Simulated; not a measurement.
Basis-set extrapolation for CH4S3, SMILES `CSSS` (PBE0-D4/def2-TZVP geometry, frozen core). Multiplicity 1, RHF reference.

```csv
,def2-TZVPP,def2-QZVPP
HF,-1232.846043,-1232.882376
MP2 correlation,-0.705105,-0.765826
CCSD(T) correlation,-0.797581,not run
```

Energies in hartree. Use E(X) = E(∞) + A·exp(−7.88·√X) for Hartree–Fock and E(X) = E(∞) + B·X^(−2.97) for correlation, with X = 3 and 4, and add CCSD(T) minus MP2 of the smaller set to the MP2 limit.

What is the CCSD(T) energy at the basis-set limit?

HF limit: -1232.882376 + (-0.036333) × 0.13774 = -1232.88738. MP2 limit: -0.765826 + (-0.060721) × 0.74074 = -0.81080. Higher-order term: -0.797581 − (-0.705105) = -0.09248. Total: -1233.79066 hartree, 386.0 kJ/mol below CCSD(T)/def2-TZVPP.

Wall time of a run on this molecule: PBE0-D4/def2-TZVP vibrational analysis, 2.3 min. It ran on 2 threads of Arm Neoverse V1. Shared host; development build.
